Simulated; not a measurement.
Reactions of C₄H₆F₂, SMILES `FC1CCC1F`.

Computed with an electronic-structure code on PBE0-D4/def2-TZVP structures; ΔE is electronic, products minus reactants. CCSD(T)/CBS adds triple-zeta CCSD(T) − MP2 to the extrapolated MP2 energy (def2 sets, frozen cores). This one scheme is used for every species, atoms too. Double bonds are as drawn, so ΔE can hold a change between cis and trans. Functionals use def2-TZVPP. No spin–orbit coupling; open shells (•) take unrestricted orbitals. Spin–orbit coupling would lower the free atoms: a little for C, F. Each species was taken in one conformer, which may not be the lowest.

```csv
reaction,revPBE-D4 (eV),MP2/CBS(def2) (eV),LDA (SPW92) (eV),ωB97M-V (eV)
`F[C@@H]1CC[C@H]1F` → `CC/C(F)=C\F`,0.07,0.19,0.21,0.14
`F[C@@H]1CC[C@H]1F` → `C/C=C/C(F)F`,-0.27,-0.25,-0.11,-0.26
`F[C@@H]1CC[C@H]1F` → `C/C(F)=C(/C)F`,-0.22,-0.09,-0.15,-0.15
`F[C@@H]1CC[C@H]1F` + H₂ → `FC1CCC1` + H–F,-0.79,-1.00,-0.76,-0.82
`F[C@@H]1CC[C@H]1F` → 4 C• + 2 F• + 6 H•,51.04,51.99,59.30,51.08
```

Question: Give the CCSD(T)/CBS values in the same order. (Estimate.)

Answer: The calculation gave: 0.12, -0.31, -0.15, -0.94, 50.82 eV.

Largest T1 diagnostic: 0.011, for `CC/C(F)=C\F`.

Wall-clock times of runs on species here (2 to 12 atoms): revPBE-D4/def2-TZVPP single point (7 runs), 0.1 to 2.2 s each; CCSD(T)/def2-TZVPP single point (7 runs), 0.1 s to 5.6 min each. They ran on 2 to 4 threads of AMD EPYC 9R45 or Arm Neoverse V1 (where recorded). Some hosts were shared with other jobs. The program was a development build.
